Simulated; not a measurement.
Species: C$_{2}$H$_{6}$O, charge 1, doublet. C2H6O+ (parent SMILES CCO, doublet).
B3LYP-D3(BJ)/def2-TZVP minimum from the program:
```xyz
9

C     -1.1982     0.2220     0.2523
C      0.0380    -0.3495    -0.3395
O      1.2602     0.0890     0.0468
H     -2.0726    -0.2580    -0.1851
H     -1.2646     1.2994     0.0635
H     -1.2248     0.0669     1.3368
H      0.1221    -1.4836    -0.3216
H      0.0861    -0.3664    -1.4757
H      1.2328     0.7946     0.7307
```
Charge +1, spin multiplicity 2.

Total energies in cc-pVDZ, 19 correlated electrons, 3 frozen orbitals. UHF or UKS for unpaired electrons; spin-orbit terms are left out. Cores are frozen in correlated methods. No relativity. The spin of C2H6O+ (parent SMILES CCO, doublet) was assumed, and the state is the lowest solution found for it.

| method | program | energy (Eh) | minus CCSDT(Q) (mEh) |
|---|---|---|---|
| HF | unnamed code | -153.74247 | 511.24 |
| MP2 | unnamed code | -154.19059 | 63.13 |
| CCSD | unnamed code | -154.23814 | 15.57 |
| CCSD(T) | unnamed code | -154.25157 | 2.14 |
| CCSDT(Q) | unnamed code | -154.25372 | 0.00 |

Rough core times of the program's runs on a shared machine: CCSD(T) 20 s, CCSDT(Q) 20 min.
